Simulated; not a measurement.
Program: an electronic-structure code.

input.yaml

```yaml
crystal:
  periodic: [false, false, false]
  atoms:
    - { symbol: Si, position_ang: [0.286989, 0.0, 0.096553] }
    - { symbol: Cl, position_ang: [0.681157, 0.0, 2.137775] }
    - { symbol: H, position_ang: [1.579017, 0.0, -0.641389] }
    - { symbol: H, position_ang: [-0.497682, 1.216615, -0.24747] }
    - { symbol: H, position_ang: [-0.497682, -1.216615, -0.24747] }
basis:
  gaussian: { orbitals: def2-SVP }
hamiltonian:
  xc: b3lyp
  dispersion: d4
neb:
  order_check: false
  images: 7
  f_tol: 0.05
  max_iterations: 6
  final_atoms:
    - { symbol: Si, position_ang: [-0.26392513, 0.0, -0.80338124] }
    - { symbol: Cl, position_ang: [1.38263864, 0.0, 1.35283474] }
    - { symbol: H, position_ang: [2.4909162, 0.0, 0.68568561] }
    - { symbol: H, position_ang: [-1.02891536, 1.105227, -0.06857006] }
    - { symbol: H, position_ang: [-1.02891536, -1.105227, -0.06857006] }
  initial_path: idpp
  relax_end_points: true
```

Launched with:

```bash
$ dft run input.yaml --threads 1 --pin off --max-ram 2048MiB --backend cpu --events-out ev --progress --plain --runs-dir out
```

Question: Does this input run?

Answer: The program refused the input.

```
Error: invalid value for `basis.gaussian`: such a run doesn't read neb.relax_end_points; remove what it names
```

Timing: the B3LYP-D4/def2-SVP path search behind this (5 atoms in its input) lasted 0.03 s of wall time on one thread of Arm Neoverse V1. The host was shared with other jobs. The program was a development build.
